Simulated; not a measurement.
## C3H5FO, SMILES C=CC(O)F: a ranking of conformers, step by step

Program: the Python package of the program (0.2.0).

At the Python prompt:
```pycon
>>> import dft as az
>>> from rdkit import Chem
>>> from rdkit.Chem import AllChem
>>> params = {
...     "basis": "def2-SVP",
...     "functional": "b3lyp",
... }
>>> rd = Chem.AddHs(Chem.MolFromSmiles("C=CC(O)F"))
>>> ids = list(AllChem.EmbedMultipleConfs(rd, numConfs=20, randomSeed=340, pruneRmsThresh=0.4))
>>> field = [energy for _, energy in AllChem.MMFFOptimizeMoleculeConfs(rd)]
>>> distinct = {round(e, 2): i for i, e in zip(ids, field)}
>>> chosen = sorted(distinct.items())[:3]
>>> found = []
>>> for force_field, index in chosen:
...     geometry = az.Crystal.molecule()
...     for atom, xyz in zip(rd.GetAtoms(), rd.GetConformer(index).GetPositions()):
...         geometry = geometry.atom(atom.GetSymbol(), xyz.round(5).tolist())
...     calc = (
...         geometry.calculation()
...         .basis(gaussian=params["basis"])
...         .functional(params["functional"])
...     )
...     found.append(calc.run(threads=1).report["free_energy_ev"])
...

>>> print("conformer   MMFF (kcal/mol)   this level (kcal/mol)")
conformer   MMFF (kcal/mol)   this level (kcal/mol)
>>> for (force_field, index), e in zip(chosen, found):
...     print(f"{index:9d} {force_field - chosen[0][0]:17.2f} {23.060548 * (e - min(found)):17.3f}")
...
        1              0.00             0.527
        3              1.06             0.001
        2              1.70             0.000
```

Notes:
- The conformers keep their force-field geometries.
- b3lyp holds the VWN-RPA fit, as in Gaussian; the form of ORCA and Turbomole is b3lyp5.
- Finished in 8.7 s on 1 thread of Arm Neoverse V1, on a shared host, peak memory 0.3 GiB.

(Lines on the test bed's own set-up are left out of the output.)
